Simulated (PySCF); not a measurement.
Ranking problems on computed properties.

All species are isolated and taken at one optimised geometry, non-relativistic unless stated. Electronic properties by PySCF.

The conformers computed, where there is a choice (atom-mapped SMILES and torsion angles):
- `[CH2:1]=[CH:2][c:3]1[cH:4][p:5][cH:6][cH:7][c:8]1[C:9]#[N:10]`: C1–C2–C3–C4 -26°
- `[CH3:1][CH2:2][NH:3][SiH2:4][S:5][CH:6]([CH3:7])[CH3:8]`: C1–C2–N3–Si4 -86°, C2–N3–Si4–S5 175°, N3–Si4–S5–C6 176°, Si4–S5–C6–C7 154°
- `[CH3:1][O:2][C@H:3]([C:4]#[O+:5])[O:6][CH:7]([F:8])[F:9]`: C1–O2–C3–C4 -136°, O2–C3–C4–O5 30°, O2–C3–O6–C7 151°, C3–O6–C7–F8 64°
- `[CH:1]#[C:2][CH2:3][CH:4]=[CH2:5]`: C2–C3–C4–C5 -121°
- `[CH3:1][O:2]/[CH:3]=[CH:4]/[O:5][CH:6]([F:7])[F:8]`: C1–O2–C3–C4 -2°, C3–C4–O5–C6 20°, C4–O5–C6–F7 164°

The conformers of `FC1(F)COCOC1` aren't listed.

**Question.** Rank by HOMO energy, highest first (PBE0/pcSseg-1 at GFN2-xTB geometries).
A. `FC1(F)COCOC1`
B. `C=CC#CC`
C. `C1=CCC=C1`
D. `CCN[SiH2]SC(C)C`
E. `C=Cc1cpccc1C#N`
F. `O(C)[C@H](C#[O+])OC(F)F`

**Answer.** C (-6.36 eV), D (-6.61 eV), B (-6.73 eV), E (-7.45 eV), A (-8.07 eV), F (-14.22 eV).

**Question.** Rank by smallest rotational constant, highest first (GFN2-xTB).
A. `CO/C=C/OC(F)F`
B. `C=CCC#C`
C. `C=CC1=C(C#N)C=CP=C1`
D. `C=CC#CC`

**Answer.** B (2.544 GHz), D (2.070 GHz), A (0.816 GHz), C (0.643 GHz).

**Question.** Rank by HOMO–LUMO gap, highest first (PBE0/pcSseg-1 at GFN2-xTB geometries).
A. `CCN[SiH2]SC(C)C`
B. `FC1(F)COCOC1`
C. `O(C)[C@H](C#[O+])OC(F)F`
D. `C1=CCC=C1`

**Answer.** B (9.29 eV), A (6.76 eV), C (6.09 eV), D (5.89 eV).

**Question.** Rank by dipole moment, lowest first (PBE0/pcSseg-1 at GFN2-xTB geometries).
A. `C=Cc1cpccc1C#N`
B. `C=CC#CC`
C. `[SiH2](NCC)SC(C)C`
D. `CO/C=C/OC(F)F`

**Answer.** B (0.68 D), C (1.24 D), A (2.85 D), D (3.35 D).

**Question.** By how much do the two ends of that ranking differ?

**Answer.** By 2.67 D, between `CO/C=C/OC(F)F` and `C=CC#CC`.

Run times: 8 timed runs behind this (inputs of 11 to 23 atoms) needed 5.7 s to 2.1 min of wall time each (median 20 s), on one thread of Arm Neoverse V1 or Intel Xeon 6975P-C (where recorded). Some hosts were shared, so the times are rough.
